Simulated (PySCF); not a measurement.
# C3H6S2: the cost of one run

The runs use PySCF 2.14.0; levels as typed in each script, gas phase, geometry from GFN2-xTB.

## 1. The system as given

11 atoms, charge 0, spin multiplicity 1.

Bond lengths: C1–C2 1.320 Å, C1–H6 1.076 Å, C1–H7 1.076 Å, C2–S3 1.771 Å, C2–H8 1.079 Å, S3–S4 2.035 Å, S4–C5 1.825 Å, C5–H9 1.084 Å, C5–H10 1.086 Å, C5–H11 1.085 Å. Angles: C2–C1–H6 121.7°, C2–C1–H7 121.1°, H6–C1–H7 117.2°, C1–C2–S3 123.0°, C1–C2–H8 123.6°, S3–C2–H8 113.4°, C2–S3–S4 101.8°, S3–S4–C5 101.8°, S4–C5–H9 106.2°, S4–C5–H10 109.6°, S4–C5–H11 109.3°, H9–C5–H10 110.3°, H9–C5–H11 110.4°, H10–C5–H11 110.9°.

Geometry (Å):

```mol
C3H6S2
  3D, bonds by distance, orders not assigned

 11 10  0  0  0  0  0  0  0  0999 V2000
    2.7657    0.5553    0.0089 C   0  0
    1.5326    0.3273    0.4196 C   0  0
    0.4091   -0.7343   -0.4445 S   0  0
   -1.3448   -0.3557    0.5146 S   0  0
   -2.0113    1.0344   -0.4624 C   0  0
    3.1541    0.1096   -0.8902 H   0  0
    3.4291    1.1921    0.5679 H   0  0
    1.1128    0.7543    1.3172 H   0  0
   -2.9734    1.2777   -0.0251 H   0  0
   -1.3393    1.8845   -0.3931 H   0  0
   -2.1338    0.7214   -1.4942 H   0  0
  1  2  8  0
  2  3  8  0
  3  4  8  0
  4  5  8  0
  1  6  8  0
  1  7  8  0
  2  8  8  0
  5  9  8  0
  5 10  8  0
  5 11  8  0
M  END
```

## 2. Density, bond paths and surface potential (TPSS/def2-svp)

File input.py:

```python
import numpy as np
from pyscf import gto, scf, dft
from pyscf.scf import atom_ks, atom_hf
from scipy.linalg import block_diag

def solve(mol, dm0=None, hcore=None):
    mf = (dft.UKS if mol.spin else dft.RKS)(mol, xc='tpss')
    mf.grids.level = 3
    mf = mf.density_fit(auxbasis='def2-universal-jkfit')
    mf.conv_tol, mf.max_cycle = 1e-8, 80
    if hcore is not None:
        mf.get_hcore = lambda *args: hcore
    mf.kernel(dm0)
    if not mf.converged:
        mf = mf.newton().run(mf.mo_coeff, mf.mo_occ, max_cycle=30)
    assert mf.converged, 'SCF not converged'
    return mf

mol = gto.M(atom='''
C      2.76574     0.55526     0.00893
C      1.53259     0.32731     0.41960
S      0.40909    -0.73434    -0.44453
S     -1.34482    -0.35574     0.51458
C     -2.01130     1.03437    -0.46242
H      3.15410     0.10962    -0.89017
H      3.42910     1.19209     0.56788
H      1.11283     0.75433     1.31715
H     -2.97342     1.27770    -0.02512
H     -1.33932     1.88450    -0.39310
H     -2.13377     0.72143    -1.49418
''', basis='def2-svp', charge=0, spin=0, verbose=4)
mf = solve(mol)
mf.analyze()
# spherically averaged free atoms, for the promolecule
atm = atom_ks.get_atm_nrks(mol, xc='tpss')
pro = block_diag(*[(atm[a[0]][2] * atm[a[0]][3]) @ atm[a[0]][2].T for a in mol._atom])
np.savez('result.npz', e=mf.e_tot, c=mf.mo_coeff, occ=mf.mo_occ, eps=mf.mo_energy, pro=pro, dip=mf.dip_moment(verbose=0), s2=mf.spin_square()[0])
```

Launch:

```bash
$ OMP_NUM_THREADS=1 python input.py
```

**Question.** How long does this run take on 1 thread of Arm Neoverse V2, shared host, and how much memory does it need?

About 27 s, with a peak of 0.46 GiB.
